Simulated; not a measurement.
# Structure relaxation of VMo₃

Method: DFT PBE, scalar-relativistic, plane waves, PAW. Cutoff 420 eV, Γ-centred k mesh, Gaussian smearing, no spin polarisation in the final step.

VMo₃ was placed on the A15 structure type (Pm-3n, No. 223), with V in place of Si, Mo in place of Cr, at a guessed volume.

```yaml
crystal:
  lattice:
    - [4.90919, 0.00000, 0.00000]
    - [0.00000, 4.90919, 0.00000]
    - [0.00000, 0.00000, 4.90919]
  atoms:
    - { symbol: V, position: [0.00000, 0.00000, 0.00000] }
    - { symbol: V, position: [0.50000, 0.50000, 0.50000] }
    - { symbol: Mo, position: [0.00000, 0.50000, 0.25000] }
    - { symbol: Mo, position: [0.00000, 0.50000, 0.75000] }
    - { symbol: Mo, position: [0.25000, 0.00000, 0.50000] }
    - { symbol: Mo, position: [0.75000, 0.00000, 0.50000] }
    - { symbol: Mo, position: [0.50000, 0.75000, 0.00000] }
    - { symbol: Mo, position: [0.50000, 0.25000, 0.00000] }
```

Cell and atoms relax at zero pressure; the relaxation can't lower the symmetry of the start. After a coarse first stage the cell is made exact in the group found at 0.06 Å.

Energies over the elements count from the elements' standard structures at the same level, with no empirical corrections.

Which crystal results?

It keeps Pm-3n (No. 223). The result has the A15 structure. Conventional cell: a = 4.974 Å. Around V lie 12 Mo at 2.78 Å; Mo is coordinated by 2 Mo at 2.49 Å, 4 V at 2.78 Å and 8 Mo at 3.05 Å.

```cif
data_structure
_symmetry_space_group_name_H-M 'Pm-3n'
_symmetry_Int_Tables_number 223
_cell_length_a 4.9740
_cell_length_b 4.9740
_cell_length_c 4.9740
_cell_angle_alpha 90.000
_cell_angle_beta 90.000
_cell_angle_gamma 90.000
_cell_volume 123.06
loop_
_atom_site_label
_atom_site_type_symbol
_atom_site_symmetry_multiplicity
_atom_site_Wyckoff_symbol
_atom_site_fract_x
_atom_site_fract_y
_atom_site_fract_z
_atom_site_occupancy
V1 V 2 a 0.00000 0.00000 0.00000 1
Mo1 Mo 6 c 0.00000 0.50000 0.25000 1
```

What are its volume, energy, density and gap?

The volume per atom is 15.38 Å³ and the density is 9.14 g/cm³. The energy over the elements is 0.02 eV/atom and the gap on the 8×8×8 mesh is 0 eV (a metal).

The final run used a 8×8×8 mesh on its 8-atom cell and 0.10 eV smearing. The k mesh leaves about 4 meV/atom of noise in metals. Symmetry constrained the relaxation, so the result can be a saddle point. The steps took about 2 core-minutes in all.